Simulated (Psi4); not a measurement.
# C3H3N (Z-propargylimine): CCSD(T)/6-31G(d) (Cholesky decomposition, spherical functions, cholesky tolerance 0.001, sweep point 6)

What is the vertical ionisation energy of C3H3N (Z-propargylimine) at CCSD(T)/6-31G* (Cholesky decomposition, spherical functions, cholesky tolerance 0.001, sweep point 6)? 

Program for the calculation: Psi4 1.11.

2 further runs of the same task are left out: 2 set aside as unsound or not needed.

## (1) The system as given

C3H3N has 7 atoms, charge 0, and is taken as a singlet. As SMILES, `[H]/N=C\C#C`. The shape is that of a PBE0-D4/def2-TZVP optimisation.

Bond lengths: N2–C3 1.269 Å, C3–C4 1.430 Å, C4–C5 1.202 Å, H1–N2 1.021 Å, C3–H6 1.092 Å, C5–H7 1.065 Å. Angles: N2–C3–C4 126.0°, C3–C4–C5 179.5°, N2–C3–H6 118.1°, C4–C3–H6 115.9°, H1–N2–C3 110.5°, C4–C5–H7 179.6°.

## (2) The energy at CCSD(T)/6-31G(d) (Cholesky decomposition, spherical functions, cholesky tolerance 0.001, sweep point 6)

Contents of job.in:

```
memory 1600 MB

molecule {
  0 1
  H      0.042980    -1.921630     0.276790
  N      0.571870    -1.414880     0.988450
  C      0.520410    -0.165300     0.774280
  C     -0.170650     0.476280    -0.301020
  C     -0.748370     1.024920    -1.201350
  H      1.046470     0.497080     1.464630
  H     -1.262700     1.503530    -2.001770
  units angstrom
  symmetry c1
}

set globals {
  basis 6-31G*
  puream true
  scf_type cd
  num_frozen_docc 4
  cholesky_tolerance 0.001
}

energy("ccsd(t)")
```

Command:

```bash
psi4 -i job.in -o job.out -n 1
```

job.out, shortened:

```text
[...]
  Running in c1 symmetry.
[...]
  Nuclear repulsion =   90.646063276904499
[...]
  Multiplicity = 1
[...]
  Nalpha       = 14
  Nbeta        = 14
[...]
    Number of basis functions: 62
[...]
   @RHF iter   1:  -169.62616093145971   -9.86225e-01   5.84571e-03 ADIIS/DIIS
[...]
   @RHF iter  14:  -169.70147709591552   -5.68434e-13   3.27416e-09 DIIS
[...]
    Orbital Energies [Eh]
    ---------------------
    Doubly Occupied:
       1A    -15.575470     2A    -11.308528     3A    -11.257371
       4A    -11.251888     5A     -1.230049     6A     -1.048948
       7A     -0.888499     8A     -0.755619     9A     -0.701368
      10A     -0.626938    11A     -0.501016    12A     -0.451181
      13A     -0.412714    14A     -0.387134
[...]
  @RHF Final Energy:  -169.70147709591552
   => Energetics <=
    Nuclear Repulsion Energy =             90.6460632769044992
    One-Electron Energy =                -407.9016373829795157
    Two-Electron Energy =                 147.5540970101594951
    Total Energy =                       -169.7014770959155214
[...]
 Multipole Moments:
 ------------------------------------------------------------------------------------
     Multipole            Electronic (a.u.)      Nuclear  (a.u.)        Total (a.u.)
 ------------------------------------------------------------------------------------
 L = 1.  Multiply by 2.5417464519 to convert [e a0] to [Debye]
 Dipole X            :         -0.1012796           -0.3256763           -0.4269559
 Dipole Y            :          0.3009301            0.2743082            0.5752383
 Dipole Z            :         -0.1804167           -0.5034779           -0.6838946
 Magnitude           :                                                    0.9904051
[...]
      * MP2 total energy                      = -170.226684283707328
[...]
      * CCSD total energy                     = -170.252768059729249
[...]
      * CCSD(T) total energy                  = -170.275379781172518
[...]
```

It took 13 s on 1 thread of Intel Xeon at 2.70GHz, shared host; peak memory 0.3 GiB.

## (3) The doublet cation

Contents of c3h3n.inp:

```
memory 1.6 GB

molecule {
  1 2
  H      0.042980    -1.921630     0.276790
  N      0.571870    -1.414880     0.988450
  C      0.520410    -0.165300     0.774280
  C     -0.170650     0.476280    -0.301020
  C     -0.748370     1.024920    -1.201350
  H      1.046470     0.497080     1.464630
  H     -1.262700     1.503530    -2.001770
  symmetry c1
}

set basis 6-31G*
set reference uhf
set puream true
set scf_type cd
set num_frozen_docc 4
set cholesky_tolerance 0.001
set maxiter 100

energy("ccsd(t)")
print_variables()
```

Command:

```bash
psi4 -i c3h3n.inp -o c3h3n.out -n 1
```

c3h3n.out, shortened:

```text
[...]
  Running in c1 symmetry.
[...]
  Nuclear repulsion =   90.646063276904499
[...]
  Multiplicity = 2
[...]
  Nalpha       = 14
  Nbeta        = 13
[...]
    Number of basis functions: 62
[...]
   @UHF iter   1:  -169.26118570095696   -6.21250e-01   5.01474e-03 ADIIS/DIIS
[...]
   @UHF iter  25:  -169.36609154435450   -2.61480e-12   7.36057e-09 DIIS
[...]
   @S^2 Observed:                1.054885604E+00
[...]
    Orbital Energies [Eh]
    ---------------------
    Alpha Occupied:
       1A    -15.974724     2A    -11.599067     3A    -11.481249
       4A    -11.477646     5A     -1.601748     6A     -1.289730
       7A     -1.161121     8A     -1.058590     9A     -0.979451
      10A     -0.922292    11A     -0.863265    12A     -0.842799
      13A     -0.643663    14A     -0.635906
    Alpha Virtual:
      15A     -0.149016    16A     -0.029026    17A      0.014483
      18A      0.078311    19A      0.084379    20A      0.100863
      21A      0.237369    22A      0.266541    23A      0.398041
      24A      0.433306    25A      0.503084    26A      0.509644
[...]
  @UHF Final Energy:  -169.36609154435450
   => Energetics <=
    Nuclear Repulsion Energy =             90.6460632769044992
    One-Electron Energy =                -400.2183372886381676
    Two-Electron Energy =                 140.2061824673791648
    Total Energy =                       -169.3660915443545036
  UHF NO Occupations:
  HONO-2 :   12  A 1.9785795
  HONO-1 :   13  A 1.8863976
[...]
 Multipole Moments:
 ------------------------------------------------------------------------------------
     Multipole            Electronic (a.u.)      Nuclear  (a.u.)        Total (a.u.)
 ------------------------------------------------------------------------------------
 L = 1.  Multiply by 2.5417464519 to convert [e a0] to [Debye]
 Dipole X            :          0.4004779           -0.3256763            0.0748016
 Dipole Y            :         -0.8101525            0.2743082           -0.5358443
 Dipole Z            :          0.6724995           -0.5034779            0.1690217
 Magnitude           :                                                    0.5668269
[...]
      * MP2 total energy                      = -169.831087831424298
[...]
      * CCSD total energy                     = -169.879167507964354
[...]
      * CCSD(T) total energy                     = -169.901477167566611
[...]
```

Wall time 46 s (1 thread of Intel Xeon at 2.70GHz, shared host); peak memory 0.32 GiB.

## (4) Outcome

At CCSD(T)/6-31G* (Cholesky decomposition, spherical functions, cholesky tolerance 0.001, sweep point 6), 4 core orbitals frozen:

```
                                                                  quantity          value
                                               singlet C3H3N: total energy  -170.27538 Eh
                        singlet C3H3N: HOMO energy (Hartree–Fock orbitals)      -10.53 eV
                        singlet C3H3N: LUMO energy (Hartree–Fock orbitals)        2.89 eV
                      singlet C3H3N: HOMO–LUMO gap (Hartree–Fock orbitals)       13.42 eV
                singlet C3H3N: correlation energy (4 core orbitals frozen)     -573.7 mEh
                                             singlet C3H3N: (T) correction     -22.61 mEh
                                              singlet C3H3N: T1 diagnostic          0.013
                                              doublet cation: total energy  -169.90148 Eh
doublet cation: HOMO energy (Hartree–Fock orbitals) (highest over α and β)      -17.13 eV
 doublet cation: LUMO energy (Hartree–Fock orbitals) (lowest over α and β)       -6.64 eV
               doublet cation: correlation energy (4 core orbitals frozen)     -535.2 mEh
                                            doublet cation: (T) correction     -22.31 mEh
                         doublet cation: ⟨S²⟩ of the reference determinant          1.055
                                             doublet cation: T1 diagnostic          0.065
                        vertical ionisation energy (to the doublet cation)      10.174 eV
```

Removing an electron at fixed nuclei costs 10.17 eV (235 kcal/mol). The triples (singlet C3H3N) make up 3.9 % of the correlation energy. ⟨S²⟩ (doublet cation) is 1.05 where a pure doublet has 0.75: the reference is spin-contaminated. The T1 diagnostic (doublet cation) of 0.065 is above the customary mark for such species, so a single reference may not serve. The triples (doublet cation) make up 4.2 % of the correlation energy.
